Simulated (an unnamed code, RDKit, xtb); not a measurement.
Molecule: pyridine, C5H5N (charge 0, singlet). SMILES: c1ccccn1

Atoms: N1, C2, C3, C4, C5, C6, H7, H8, H9, H10, H11. Bonds: N1-C3, N1-C4, C2-C5, C2-C6, C2-H7, C3-C6, C3-H8, C4-C5, C4-H9, C5-H10, C6-H11.

Optimised bond lengths (Å) and angles (degrees) at several levels: GFN-FF with xtb; MMFF94 with RDKit; UFF with RDKit; GFN1-xTB with xtb; GFN2-xTB with xtb; B3LYP-D3(BJ)/def2-TZVP with the unnamed code.

```json
[
 {"coordinate": "N1-C3", "GFN-FF": "1.322", "MMFF94": "(withheld)", "UFF": "1.361", "GFN1-xTB": "1.329", "GFN2-xTB": "1.322", "B3LYP-D3(BJ)/def2-TZVP": "1.333"},
 {"coordinate": "C2-C5", "GFN-FF": "1.373", "MMFF94": "(withheld)", "UFF": "1.397", "GFN1-xTB": "1.387", "GFN2-xTB": "1.386", "B3LYP-D3(BJ)/def2-TZVP": "1.388"},
 {"coordinate": "C2-H7", "GFN-FF": "1.078", "MMFF94": "(withheld)", "UFF": "1.082", "GFN1-xTB": "1.085", "GFN2-xTB": "1.081", "B3LYP-D3(BJ)/def2-TZVP": "1.083"},
 {"coordinate": "C3-C6", "GFN-FF": "1.376", "MMFF94": "(withheld)", "UFF": "1.398", "GFN1-xTB": "1.387", "GFN2-xTB": "1.387", "B3LYP-D3(BJ)/def2-TZVP": "1.390"},
 {"coordinate": "C3-H8", "GFN-FF": "1.080", "MMFF94": "(withheld)", "UFF": "1.082", "GFN1-xTB": "1.086", "GFN2-xTB": "1.082", "B3LYP-D3(BJ)/def2-TZVP": "1.085"},
 {"coordinate": "C5-H10", "GFN-FF": "1.078", "MMFF94": "(withheld)", "UFF": "1.082", "GFN1-xTB": "1.084", "GFN2-xTB": "1.079", "B3LYP-D3(BJ)/def2-TZVP": "1.082"},
 {"coordinate": "C3-N1-C4", "GFN-FF": "115.6", "MMFF94": "(withheld)", "UFF": "121.6", "GFN1-xTB": "118.4", "GFN2-xTB": "118.1", "B3LYP-D3(BJ)/def2-TZVP": "117.5"},
 {"coordinate": "N1-C3-C6", "GFN-FF": "124.5", "MMFF94": "(withheld)", "UFF": "120.0", "GFN1-xTB": "122.8", "GFN2-xTB": "123.4", "B3LYP-D3(BJ)/def2-TZVP": "123.5"}
]
```

Question: Complete the blanks.

Answer: 
- N1-C3, MMFF94: 1.351
- C2-C5, MMFF94: 1.391
- C2-H7, MMFF94: 1.086
- C3-C6, MMFF94: 1.386
- C3-H8, MMFF94: 1.086
- C5-H10, MMFF94: 1.084
- C3-N1-C4, MMFF94: 116.6
- N1-C3-C6, MMFF94: 123.8
